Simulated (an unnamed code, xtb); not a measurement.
## Isomers of C4H5N in order of energy

8 gas-phase structures of C4H5N, from a drawn sample of its isomers (lower ones may exist). Each was relaxed with GFN2-xTB; where two conformers were screened, the lower at r2SCAN-D4/def2-SVP is listed:

A. `[H]/N=C/C#CC`, a singlet
B. `C/C=C/C#N`, a singlet
C. `[H]/N=C\C=C=C`, a singlet
D. `[H]/N=C\CC#C`, a singlet
E. `[H]/N=C1/C=CC1`, a singlet
F. `N#CC1CC1`, a singlet
G. `c1cc[nH]c1`, a singlet
H. `C1=CCN=C1`, a singlet

Q: Make a reasoned guess at their ranking by r2SCAN-D4/def2-SVP single-point energy.

A: Calculated order at r2SCAN-D4/def2-SVP: G (0.0), H (80.9), B (85.2), F (112.6), E (183.7), C (207.4), A (220.1), D (246.7) kJ/mol.

Energies above the lowest of each column, in kJ/mol; the last columns are at B3LYP/def2-SVP geometries and were run for some of them only (a dash: not run or not comparable):

```tsv
structure	GFN2-xTB	HF/STO-3G	r2SCAN-D4/def2-SVP	B3LYP/def2-SVP	CCSD(T)/def2-SVP + ΔMP2/def2-TZVPP
G	0.0	0.0	0.0	0.0	0.0
H	72.0	36.7	80.9	75.9	58.7
B	138.2	32.6	85.2	61.5	42.1
F	130.8	29.8	112.6	102.0	78.1
E	194.9	184.4	183.7	–	–
C	242.6	286.9	207.4	–	–
A	227.4	227.1	220.1	–	–
D	249.5	251.7	246.7	–	–
```

Every level run on G puts it lowest or level with the lowest. CCSD(T)/def2-SVP + ΔMP2/def2-TZVPP orders those it was run on as G (0.0), B (42.1), H (58.7), F (78.1) kJ/mol. Some further structures that were screened fall inside this span and aren't listed. Flexible structures stand in one conformer each, not always the lowest. Frequencies (B3LYP/def2-SVP) were run for B, F, G, H alone. ΔMP2 is the change of the MP2 energy from the smaller to the larger basis.

Over these structures GFN2-xTB departs from r2SCAN-D4/def2-SVP by 15.4 kJ/mol on average once a common shift is removed. The r2SCAN-D4/def2-SVP energy: about 1.2 s on a shared host (unnamed code, xtb 6.7.1).

Hardware used for the timed run behind this: 4 threads of Intel Xeon Platinum 8259CL (Skylake/Cascade Lake). The machine was shared, and the unnamed code was a development build.
